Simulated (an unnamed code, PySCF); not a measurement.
Pulling on the C1–N2 bond in CH5N (SMILES CN) (multiplicity 1 held, fragments rigid). Energies count from the point at 1.462 Å.
Geometry at that point (charge 0, multiplicity 1):
```xyz
7

C     -0.7001     0.0675     0.0714
N      0.7368    -0.0489    -0.1749
H     -1.2330    -0.6314    -0.5754
H     -1.0303     1.0721    -0.1979
H     -1.0141    -0.1246     1.1067
H      1.0662    -0.9784     0.0564
H      1.2540     0.5997     0.4061
```

U- levels take the lowest unrestricted solution at each point, which mixes spins at long bonds. Active spaces are followed from a long bond inwards. Levels need not reach the same state.

Frozen-core correlation. Rows in 3-21G, 6-31G* carry no dispersion term and start afresh at each structure (6-31G* with six Cartesian d functions). MP2/6-31G* freezes PySCF's default core.

Run with the unnamed code; PySCF for 3-21G rows, 6-31G* rows. Values without a source in brackets are computed.

Other levels give for the energy at R = 4.680 Å: U-PBE/cc-pVTZ 102.11; U-B3LYP/cc-pVTZ 96.29; U-wB97X-V/cc-pVTZ 102.53; FIC-MRCISD+Q on CASSCF(2,2)/cc-pVTZ 96.98 kcal/mol.

Common cheap choices:

```tsv
level	energy at R = 4.680 Å (kcal/mol)
R-HF/3-21G	223.87
R-HF/6-31G*	217.25
U-HF/6-31G*	66.99
R-MP2/6-31G*	81.55
```

Doubts at one or more of the structures used: a restricted determinant that unrestricted orbitals would lower (R-HF/3-21G, R-HF/6-31G*, R-MP2/6-31G*); a spin-contaminated determinant (U-HF/6-31G*, U-PBE/cc-pVTZ, U-B3LYP/cc-pVTZ, U-wB97X-V/cc-pVTZ).
